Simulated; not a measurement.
# AlLiH₂ (singlet): inputs that go wrong at distance Al1–H3 = 5.572 Å

2 inputs are run for AlLiH₂ (singlet) as typed; the log has to tell whether the result can be used and what must change.

Computed with an electronic-structure code, Gaussian basis. Level: the settings change from run to run.

52 further runs of the same task are left out: 33 for a known fault of the program, 12 that didn't finish, 7 set aside as unsound or not needed. Runs told in other sessions of the task aren't counted.

## 1. What is computed

The geometry derives from a PBE0/def2-TZVP stationary point (not a proven minimum). One bond is set to the value named and the two fragments are kept rigid.

4 atoms, charge 0, spin multiplicity 1.

Atoms are counted from 1 here; the program's logs count them from 0.

Bond lengths: Al1–H4 1.618 Å.

Geometry (Å):

```mol
AlH2Li
  3D, bonds by distance, orders not assigned

  4  1  0  0  0  0  0  0  0  0999 V2000
    0.0000   -0.0896    0.3909 Al  0  0
    0.0000   -0.0896   -2.2479 Li  0  0
    0.0000    4.4146    3.6710 H   0  0
    0.0000   -1.3975    1.3434 H   0  0
  1  4  8  0
M  END
```

## 2. Input 1

The input, in.yaml:

```yaml
crystal:
  periodic: [false, false, false]
  atoms:
    - {symbol: Al, position_ang: [0.000000, -0.089647, 0.390946]}
    - {symbol: Li, position_ang: [0.000000, -0.089647, -2.247876]}
    - {symbol: H, position_ang: [0.000000, 4.414604, 3.671023]}
    - {symbol: H, position_ang: [0.000000, -1.397509, 1.343355]}
basis:
  gaussian: {orbitals: 6-31G}
correlation: {method: sc_nevpt2, electrons: valence, active_space: {window: {electrons: 2, orbitals: 2}}}
scf: {lower_state_search: off}
magnetization: {spin_polarized: true, initial_magnetization: 0}
```

Command:

```bash
dft run in.yaml --threads 1 --pin off --events-out ev --progress --plain --max-ram 2393MiB
```

Output:

```text
Error: invalid value for `correlation.active_space`: it starts from restricted Hartree–Fock orbitals; set hamiltonian.xc: hf without magnetization.spin_polarized
```

It took 0.03 s on 1 thread of Arm Neoverse N1, shared host.

**Diagnosis.** The run was refused. An active space is asked on unrestricted orbitals. Fix: drop spin_polarized: true.

## 3. Input 2

The input, in.yaml:

```yaml
crystal:
  periodic: [false, false, false]
  atoms:
    - {symbol: Al, position_ang: [0.000000, -0.089647, 0.390946]}
    - {symbol: Li, position_ang: [0.000000, -0.089647, -2.247876]}
    - {symbol: H, position_ang: [0.000000, 4.414604, 3.671023]}
    - {symbol: H, position_ang: [0.000000, -1.397509, 1.343355]}
basis:
  gaussian: {orbitals: 6-31G}
correlation: {method: fic_mrcisd_q, electrons: outside_noble_gas, active_space: {window: {electrons: 2, orbitals: 2}}}
scf: {lower_state_search: off}
magnetization: {spin_polarized: true, initial_magnetization: 0}
```

Launched as before.

Output:

```text
Error: invalid value for `correlation.active_space`: it starts from restricted Hartree–Fock orbitals; set hamiltonian.xc: hf without magnetization.spin_polarized
```

It took 0.03 s on 1 thread of Arm Neoverse N1, shared host.

**Diagnosis.** The run was refused. An active space is asked on unrestricted orbitals. Fix: drop spin_polarized: true.

## 4. Summary

```csv
input,level,ended,cause,time
1,"NEVPT2(2,2)/6-31G",refused,an active space is asked on unrestricted orbitals,0.03 s
2,"MRCISD+Q(2,2)/6-31G",refused,an active space is asked on unrestricted orbitals,0.03 s
```

2 refused.
